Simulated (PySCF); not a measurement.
Match the calculated data to a structure.

All candidates are C4H7F.

| technique | computed result |
| --- | --- |
| UV, strongest line | among the 10 lowest singlet transitions: S10 at 9.57 eV (130 nm, f = 0.025) [TDDFT CAM-B3LYP/def2-SVPD] |
| 13C NMR | chemical shifts (computed TMS as zero) by class: 74.4 (1 C), 17.3 (1 C), 14.0 (1 C), 13.7 (1 C) ppm [GIAO PBE0/pcSseg-1] |
| Polarisability | 48.0 au [CAM-B3LYP/def2-SVPD] |
| Couplings | largest of the computed one-bond spin–spin couplings (means over like bonds): 19F–13C -290.8, 13C–1H +197.9, 13C–1H +169.7, 13C–1H +167.3, 13C–1H +164.4, 13C–1H +132.7 (×3), 13C–13C +46.3, 13C–13C +19.2 Hz [B3LYP/pcJ-1, spin–dipole term left out for some pairs] |
| NMR, other nuclei | isotropic shieldings of nuclei other than C and H, by class: 402 (1 F) ppm [GIAO PBE0/pcSseg-1] |
| UV, first state | lowest singlet excitation: 7.95 eV (156 nm, f = 0.006) [TDDFT CAM-B3LYP/def2-SVPD] |
| 1H NMR | chemical shifts (computed TMS as zero) by class: 3.83 (1 H), 0.98 (3 H), 0.92 (1 H), 0.91 (1 H), 0.20 (1 H) ppm [GIAO PBE0/pcSseg-1] |
| Triplet | lowest triplet excitation (Tamm–Dancoff): 7.72 eV [TDA CAM-B3LYP/def2-SVPD] |
| XPS | C1s 290.8, C1s 290.9, C1s 291.0, C1s 292.8, F1s 692.4 eV [ΔSCF SCAN, pcX-2 on the ionised atom, pcseg-1 elsewhere, spin-free X2C] |
| Rotational structure | rotational constants A, B, C: 10.805, 3.512, 3.029 GHz [PBE0-D3(BJ)/def2-SVP] |

The electronic properties come from PySCF, for the isolated species, density fitting. Levels stand in brackets. Isolated species at its PBE0-D3(BJ)/def2-SVP geometry, gas phase. NMR values are class means; diastereotopic atoms form classes of their own.

Question: Which candidate is it?
A. `CC1(F)CC1`
B. `C[C@@H]1C[C@H]1F`
C. `FCC1CC1`
D. `C=C(F)CC`

Answer: B. It is `C[C@@H]1C[C@H]1F`. Numbering: `[CH3:1][C@@H:2]1[CH2:3][C@H:4]1[F:5]`. Its formula, C4H7F, gives 1 degree of unsaturation: 1 ring and 0 π bonds in the structure found. 4 carbons fall into 4 classes; from least to most shielded: sp3 C–F carbon [C4] (74.4 ppm), methyl carbon [C1] (17.3 ppm), three-membered-ring carbon [C3] (14.0 ppm), three-membered-ring carbon [C2] (13.7 ppm). Hydrogen classes from least to most shielded: 1 H on an sp3 C–F carbon, C4 (3.83 ppm), 3 H on a methyl carbon, C1 (0.98 ppm, a mean of values up to 1.6 ppm apart in this geometry), 1 H on a three-membered-ring carbon, C2 (0.92 ppm), 1 H on a three-membered-ring carbon, C3 (0.91 ppm), 1 H on a three-membered-ring carbon, C3 (0.20 ppm). The other shieldings belong to: 402 ppm, alkyl fluorine [F5]. The couplings run between: -290.8 Hz, alkyl fluorine [F5] and sp3 C–F carbon [C4]; +197.9 Hz, sp3 C–F carbon [C4] and its hydrogen; +169.7 Hz, three-membered-ring carbon [C3] and its hydrogen; +167.3 Hz, three-membered-ring carbon [C3] and its hydrogen; +164.4 Hz, three-membered-ring carbon [C2] and its hydrogen; +132.7 Hz, methyl carbon [C1] and its hydrogen (with 2 like pairs); +46.3 Hz, methyl carbon [C1] and three-membered-ring carbon [C2]; +19.2 Hz, three-membered-ring carbon [C2] and sp3 C–F carbon [C4]. The core levels belong to: C1s 290.8 eV, three-membered-ring carbon [C3]; C1s 290.9 eV, three-membered-ring carbon [C2]; C1s 291.0 eV, methyl carbon [C1]; C1s 292.8 eV, sp3 C–F carbon [C4]; F1s 692.4 eV, alkyl fluorine [F5]. The optimised geometry has point group C1 and is an asymmetric top.

The others, at the same levels:
- `FCC1CC1` fails: it has 3 carbon classes against 4; its computed 13C shifts are 89.2 (1 C), 12.8 (1 C), 4.4 (2 C) ppm, core binding energies are C1s 290.9, C1s 290.9 (×2), C1s 293.1, F1s 692.2 eV and 1H shifts are 4.09 (2 H), 1.05 (1 H), 0.56 (2 H), 0.21 (2 H) ppm.
- `CC1(F)CC1` fails: it has 3 carbon classes against 4; its computed 13C shifts are 72.8 (1 C), 22.7 (1 C), 13.4 (2 C) ppm, core binding energies are C1s 290.8 (×2), C1s 291.0, C1s 292.9, F1s 692.2 eV and 1H shifts are 1.49 (3 H), 0.96 (2 H), 0.36 (2 H) ppm.
- `C=C(F)CC` fails: its computed 13C shifts are 177.2 (1 C), 94.2 (1 C), 29.8 (1 C), 13.4 (1 C) ppm, 1H shifts are 4.65 (1 H), 4.40 (1 H), 2.05 (2 H), 1.13 (3 H) ppm and lowest singlet excitation is 7.00 eV (177 nm, f = 0.061) (against 7.95 eV).

Each candidate is one conformer, not necessarily the lowest. Dipoles, sizes and rotational constants follow the conformer. The torsions of the flexible species, by atom-mapped SMILES:
- `[F:1][CH2:2][CH:3]1[CH2:4][CH2:5]1`: F1–C2–C3–C4 -150°
- `[CH2:1]=[C:2]([F:3])[CH2:4][CH3:5]`: C1–C2–C4–C5 -120°

One-bond C–F couplings are unscaled; at this level they come out some 30 % too large in size.

Cost: 11 timed runs behind this (inputs of 12 atoms) took 6.3 to 45 s of wall time each (median 15 s), on one thread of Arm Neoverse V1 (where recorded). Of these: PBE0/pcSseg-1 NMR shielding (4 runs), 6.3 to 11 s each; PBE0-D3(BJ)/def2-SVP geometry optimisation, 9.2 s; B3LYP/pcJ-1 indirect spin-spin coupling, 15 s; TDDFT CAM-B3LYP/def2-SVPD (2 runs), 28 to 45 s each. This isn't a like-for-like benchmark. Some hosts were shared, so the times are rough.
